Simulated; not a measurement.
PBE against PBE0 for [fluorine]+. Each level is taken at its own relaxed geometries (where no basis is named, def2-TZVP; DFT functionals carry a dispersion term only where D3 is named; B3LYP without a tag has the VWN-RPA local term).

The structure compared is the lowest at PBE0 among those that both levels reach and that pass the checks made (modes over 15 cm⁻¹, clear bonding, no singlet with degenerate open orbitals and, where defined, T1 under 0.022 for singlets or 0.03 for open shells and <S²> within 0.1 of the pure value). Its geometry at PBE0:

```xyz
2

F      0.6362     0.0186    -0.0071
F     -0.6362    -0.0186     0.0071
```
Charge +1, spin multiplicity 2.

```csv
quantity,B3LYP/6-31G*,PBE,r2SCAN,B3LYP (VWN5),PBE0,PBE − PBE0
mean F–F bond of the doublet (Å),1.310,1.316,1.298,1.293,1.273,+0.043
highest mode of the doublet (cm⁻¹),1217,1152,1218,1234,1304,-152
```

From some starts the two end differently, for example:
- multiplicity 4: PBE also stretches F–F far beyond the doublet's length, but less than PBE0 and just inside the looser distance limit for a bond (D∞h minimum); PBE0 gives unit of F + F held by a long F···F bond of 1.85 Å (total charge +1) (D∞h minimum, +25.9 kcal/mol above the structure compared).

Open shells are unrestricted. The multiplicity alone is fixed; the levels may sit in different spatial states. CCSD(T) was run as well, but none of its ends passes the checks.

PBE0 is itself an approximate functional, so these are differences between two approximations. Differences are taken before rounding.
Like structures have the same bonds, angles within 12° and torsions within 30°; open shells and d-metal species must also agree within 0.045 Å and 12 % in the top mode, and such a diatomic may not be both longer by over 0.015 Å and stiffer by over 3 % at one level, to screen out the grossest mismatches of electronic state.
Bonds are judged by distance (1.2 times the sum of covalent radii, 1.32 for bridging hydrogen, 1.5 where pieces are held stiffly; atoms across a flat four-ring of two O, N, S or halogen bridges, and doubly bridged s-block atoms, are not joined).
